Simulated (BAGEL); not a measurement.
**C2H8Si (SMILES C[SiH2]C): a chain of runs**

Aim: a single-point energy (HF/def2-SVP), then the energy (NEVPT2(2,2)/def2-SVP) of C2H8Si. 

Program for the calculation: BAGEL 1.2.2.

1 further run of the same task is left out (set aside as unsound or not needed).

### 1 Starting point

C2H8Si has 11 atoms, charge 0, and is taken as a singlet. As SMILES, `C[SiH2]C`. One bond was lengthened or shortened from a relaxed shape.

Bond lengths: C1–Si2 1.872 Å, Si2–C3 1.872 Å, C1–H4 1.092 Å, C1–H5 1.093 Å, C1–H6 1.093 Å, Si2–H7 1.491 Å, Si2–H8 1.268 Å, C3–H9 1.093 Å, C3–H10 1.092 Å, C3–H11 1.093 Å. Some angles: C1–Si2–C3 111.5°, C1–Si2–H7 109.5°, C1–Si2–H8 109.5°, C3–Si2–H7 109.5°, C3–Si2–H8 109.5°, Si2–C1–H4 111.0°, Si2–C1–H5 110.9°, Si2–C1–H6 110.9°, Si2–C3–H9 110.9°, Si2–C3–H10 111.0°.

### 2 A single-point energy at HF/def2-SVP (density fitting with svp-jkfit) (run 1)

input.json

```json
{ "bagel" : [

{
  "title" : "molecule",
  "basis" : "svp",
  "df_basis" : "svp-jkfit",
  "geometry" : [
    { "atom" : "C", "xyz" : [ -2.24982856,  1.63896703, -0.97999685 ] },
    { "atom" : "Si", "xyz" : [ -0.84954150, -1.42314519,  0.10395005 ] },
    { "atom" : "C", "xyz" : [  2.27946702, -0.93011564,  1.67865883 ] },
    { "atom" : "H", "xyz" : [ -4.07454810,  1.33604393, -1.89632505 ] },
    { "atom" : "H", "xyz" : [ -1.00544390,  2.57891680, -2.33417459 ] },
    { "atom" : "H", "xyz" : [ -2.54216919,  2.91963442,  0.61360919 ] },
    { "atom" : "H", "xyz" : [ -0.52961086, -3.14468569, -2.10419492 ] },
    { "atom" : "H", "xyz" : [ -2.35289800, -2.49311568,  1.63140056 ] },
    { "atom" : "H", "xyz" : [  3.62419613, -0.04666868,  0.38362952 ] },
    { "atom" : "H", "xyz" : [  3.08449035, -2.72478854,  2.30548099 ] },
    { "atom" : "H", "xyz" : [  2.08709290,  0.29348203,  3.33141330 ] }
  ]
},
{
  "title" : "hf",
  "charge" : 0
},
{
  "title" : "print",
  "file" : "orbitals.molden",
  "orbitals" : true
}

]}
```

Launch:

```
BAGEL_NUM_THREADS=1 BAGEL input.json > input.out
```

Standard output:

```text
* using 1 threads per process

  ===============================================================
  ===============================================================

  *** Geometry ***

  { "atom" : "C", "xyz" : [     -2.249829,      1.638967,     -0.979997 ] },
  { "atom" : "Si", "xyz" : [     -0.849541,     -1.423145,      0.103950 ] },
  { "atom" : "C", "xyz" : [      2.279467,     -0.930116,      1.678659 ] },
  { "atom" : "H", "xyz" : [     -4.074548,      1.336044,     -1.896325 ] },
  { "atom" : "H", "xyz" : [     -1.005444,      2.578917,     -2.334175 ] },
  { "atom" : "H", "xyz" : [     -2.542169,      2.919634,      0.613609 ] },
  { "atom" : "H", "xyz" : [     -0.529611,     -3.144686,     -2.104195 ] },
  { "atom" : "H", "xyz" : [     -2.352898,     -2.493116,      1.631401 ] },
  { "atom" : "H", "xyz" : [      3.624196,     -0.046669,      0.383630 ] },
  { "atom" : "H", "xyz" : [      3.084490,     -2.724789,      2.305481 ] },
  { "atom" : "H", "xyz" : [      2.087093,      0.293482,      3.331413 ] },

  Number of auxiliary basis functions:      422

  Since a DF basis is specified, we compute 2- and 3-index integrals:
    o Being stored without compression. Storage requirement is 0.025 GB

  Number of basis functions:       86
  Number of electrons      :       34

    * METHOD: MOLECULE                             0.18

  *** RHF ***

  === Nuclear Repulsion ===
   115.2477783112

      * DIIS with orbital gradients will be used.

  === RHF iteration (svp) ===
      0       -369.03506808          0.01532127           0.05
      1       -369.14898489          0.00631302           0.05
      2       -369.16752784          0.00132304           0.05
      3       -369.16870498          0.00012241           0.05
      4       -369.16871818          0.00003308           0.05
      5       -369.16871921          0.00000570           0.05
      6       -369.16871925          0.00000109           0.05
      7       -369.16871925          0.00000019           0.05
      8       -369.16871925          0.00000005           0.05
      9       -369.16871925          0.00000001           0.05
     10       -369.16871925          0.00000000           0.05
    * SCF iteration converged.

    * Permanent dipole moment:
           (   -0.028079,    -0.181789,    -0.127352) a.u.

    * METHOD: HF                                   0.66

    * METHOD: PRINT                                0.01

  ===============================================================
```

It took 1 s on 1 thread of Arm Neoverse V2, shared host; peak memory 0.14 GiB.

### 3 A single-point energy at NEVPT2(2,2)/def2-SVP (density fitting with svp-jkfit) (run 2)

nevpt2.json

```json
{ "bagel": [

{
  "title": "molecule",
  "basis": "svp",
  "df_basis": "svp-jkfit",
  "geometry": [
    { "atom": "C", "xyz": [    -2.24982856,     1.63896703,    -0.97999685 ] },
    { "atom": "Si", "xyz": [    -0.84954150,    -1.42314519,     0.10395005 ] },
    { "atom": "C", "xyz": [     2.27946702,    -0.93011564,     1.67865883 ] },
    { "atom": "H", "xyz": [    -4.07454810,     1.33604393,    -1.89632505 ] },
    { "atom": "H", "xyz": [    -1.00544390,     2.57891680,    -2.33417459 ] },
    { "atom": "H", "xyz": [    -2.54216919,     2.91963442,     0.61360919 ] },
    { "atom": "H", "xyz": [    -0.52961086,    -3.14468569,    -2.10419492 ] },
    { "atom": "H", "xyz": [    -2.35289800,    -2.49311568,     1.63140056 ] },
    { "atom": "H", "xyz": [     3.62419613,    -0.04666868,     0.38362952 ] },
    { "atom": "H", "xyz": [     3.08449035,    -2.72478854,     2.30548099 ] },
    { "atom": "H", "xyz": [     2.08709290,     0.29348203,     3.33141330 ] }
  ]
},

{
  "title": "hf"
},

{
  "title": "nevpt2",
  "nstate": 1,
  "nact": 2,
  "nclosed": 16,
  "active": [10, 23],
  "maxiter": 200,
  "natocc": "true",
  "ncore": 7
},

{
  "title": "print",
  "file": "orbitals.molden",
  "orbitals": "true"
}

]}
```

Launch:

```
BAGEL_NUM_THREADS=1 BAGEL nevpt2.json > nevpt2.out
```

Standard output:

```text
* using 1 threads per process

  ===============================================================
  ===============================================================

  *** Geometry ***

  { "atom" : "C", "xyz" : [     -2.249829,      1.638967,     -0.979997 ] },
  { "atom" : "Si", "xyz" : [     -0.849541,     -1.423145,      0.103950 ] },
  { "atom" : "C", "xyz" : [      2.279467,     -0.930116,      1.678659 ] },
  { "atom" : "H", "xyz" : [     -4.074548,      1.336044,     -1.896325 ] },
  { "atom" : "H", "xyz" : [     -1.005444,      2.578917,     -2.334175 ] },
  { "atom" : "H", "xyz" : [     -2.542169,      2.919634,      0.613609 ] },
  { "atom" : "H", "xyz" : [     -0.529611,     -3.144686,     -2.104195 ] },
  { "atom" : "H", "xyz" : [     -2.352898,     -2.493116,      1.631401 ] },
  { "atom" : "H", "xyz" : [      3.624196,     -0.046669,      0.383630 ] },
  { "atom" : "H", "xyz" : [      3.084490,     -2.724789,      2.305481 ] },
  { "atom" : "H", "xyz" : [      2.087093,      0.293482,      3.331413 ] },

  Number of auxiliary basis functions:      422

  Since a DF basis is specified, we compute 2- and 3-index integrals:
    o Being stored without compression. Storage requirement is 0.025 GB

  Number of basis functions:       86
  Number of electrons      :       34

    * METHOD: MOLECULE                             0.17

  *** RHF ***

  === Nuclear Repulsion ===
   115.2477783112

      * DIIS with orbital gradients will be used.

  === RHF iteration (svp) ===
      0       -369.03506808          0.01532127           0.05
      1       -369.14898489          0.00631302           0.05
      2       -369.16752784          0.00132304           0.05
      3       -369.16870498          0.00012241           0.05
      4       -369.16871818          0.00003308           0.05
      5       -369.16871921          0.00000570           0.05
      6       -369.16871925          0.00000109           0.05
      7       -369.16871925          0.00000019           0.05
      8       -369.16871925          0.00000005           0.05
      9       -369.16871925          0.00000001           0.05
     10       -369.16871925          0.00000000           0.05
    * SCF iteration converged.

    * Permanent dipole moment:
           (   -0.028079,    -0.181789,    -0.127352) a.u.

    * METHOD: HF                                   0.66

    * freezing 7 orbitals
  ---------------------------
      CASSCF calculation
  ---------------------------

    ==== Active orbitals : =====
         Orbital 10
         Orbital 23
    ============================

    * nstate   :      1
    * nclosed  :     16
    * nact     :      2
    * nvirt    :     68
  === CASSCF iteration (svp) ===

    * Using the second-order algorithm

      0  0      -369.16883574     2.48e-05      0.02

      1  0      -369.16906009     4.66e-05      0.20

      2  0      -369.17070261     2.43e-04      0.21

      3  0      -369.17801698     7.09e-04      0.26

      4  0      -369.17880074     8.19e-05      0.29

      5  0      -369.17880715     1.09e-05      0.34

      6  0      -369.17880724     2.96e-06      0.33

      7  0      -369.17880724     6.85e-07      0.34

      8  0      -369.17880724     1.49e-07      0.33

      9  0      -369.17880724     3.17e-08      0.30

     10  0      -369.17880724     6.67e-09      0.27

    * Second-order optimization converged. *

     guess   0:   closed 1.                   open ..

  === FCI iteration ===

      0  0      -369.16865662     6.96e-02      0.00
      1  0      -369.17880438     8.77e-04      0.00
      2  0 *    -369.17880724     6.76e-16      0.00

     * ci vector, state   0, <S^2> = 0.0000
       2.     0.9973518536
       .2    -0.0727274378

  === DF-NEVPT2 calculation ===

    * 3-index integral transformation done
    * assembly done

      NEVPT2 correlation energy:   -0.3865305871      0.15

          (+0)     -0.3525763518
          (+0)'    -0.0024940077
          (+1)     -0.0044587555
          (+1)'    -0.0000000000
          (+2)     -0.0001149598
          (-1)     -0.0150918357
          (-1)'     0.0000000000
          (-2)     -0.0117946765

      NEVPT2 total energy:       -369.5653378299

    * METHOD: NEVPT2                               3.26

    * METHOD: PRINT                                0.01

  ===============================================================
```

Wall time 4.5 s (1 thread of Arm Neoverse V2, shared host); peak memory 0.14 GiB.

### 4 What came out

| quantity | value |
| --- | --- |
| run 1, HF/def2-SVP: total energy | -369.16872 Eh |
| run 1, HF/def2-SVP: dipole moment | 0.57 D |
| run 1, HF/def2-SVP: HOMO energy | -11.97 eV |
| run 1, HF/def2-SVP: LUMO energy | 4.54 eV |
| run 1, HF/def2-SVP: HOMO–LUMO gap | 16.51 eV |
| run 2, NEVPT2(2,2)/def2-SVP: total energy | -369.56534 Eh |
